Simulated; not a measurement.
The input, for the program:

```yaml
crystal:
  periodic: [false, false, false]
  atoms:
    - {symbol: P, position_ang: [0.000000, -0.059059, 1.943693]}
    - {symbol: P, position_ang: [0.000000, 0.156690, 0.040834]}
    - {symbol: Si, position_ang: [0.000000, -0.156639, -2.108997]}
    - {symbol: H, position_ang: [0.000000, 1.364462, -2.218417]}
basis:
  gaussian: {orbitals: cc-pVDZ}
magnetization: {spin_polarized: true, initial_magnetization: 1}
hamiltonian: {xc: {name: B2PLYP}}
correlation: {electrons: outside_noble_gas}
```

```sh
$ dft run in.yaml --threads 1 --pin off --events-out ev --progress --plain --max-ram 2393MiB
```

Output:

```
614 factors; integrals over basis functions are off by at most 1.3e-3 eV
mean field evaluation 1: about -26455.0426 eV, gradient 5.3e0 eV
mean field evaluation 2: about -26455.0475 eV, gradient 5.3e0 eV
mean field evaluation 4: about -26455.3964 eV, gradient 1.5e0 eV
mean field evaluation 8: about -26455.4496 eV, gradient 1.6e-1 eV
mean field evaluation 16: about -26455.4555 eV, gradient 6.4e-3 eV
mean field evaluation 32: about -26455.4543 eV, gradient 2.1e-1 eV
mean field -26455.45550371 eV, -972.2200576095 hartree, gradient 9.9e-6 eV, S^2 0.851158; 4 other end points of the search recorded, 0 dependent functions left out
15 core orbitals not correlated: weight in the atoms' cores, before any rotation towards them, 1.000 or more for the frozen orbitals, at most 0.000 for the correlated occupied ones
reference -26455.45565277 eV, -972.2200630876 hartree; 8, 7 occupied and 36, 37 virtual orbitals, 614 factors
second order -10.94894692 eV of doubles, -0.00000000 eV of singles
Total energy: -26458.41186844 eV, -972.3287020096 hartree
```

Ran on 1 thread of Arm Neoverse V1, shared host: 4.8 s wall, 0.15 GiB peak host memory.
